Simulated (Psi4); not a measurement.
A dimer, H3N ··· CH4 (SMILES N and C); the first 4 atoms form monomer A.

```
9

N     -0.0011     0.0002     0.2791
H     -0.5284    -0.7807    -0.0944
H     -0.4113     0.8481    -0.0952
H      0.9407    -0.0677    -0.0894
C      0.1472    -0.0229     3.7097
H      0.8574     0.7335     4.0409
H      0.4833    -1.0053     4.0386
H     -0.8325     0.1873     4.1365
H      0.0806    -0.0072     2.6227
```

Q: What interaction energy does Psi4 1.11 with SAPT0/jun-cc-pVDZ, frozen core give, and which attractive term is the largest?

A: Total 1.51 kJ/mol: electrostatics -11.92, exchange 23.18, induction -4.81, dispersion -4.94. The most attractive term is electrostatics.
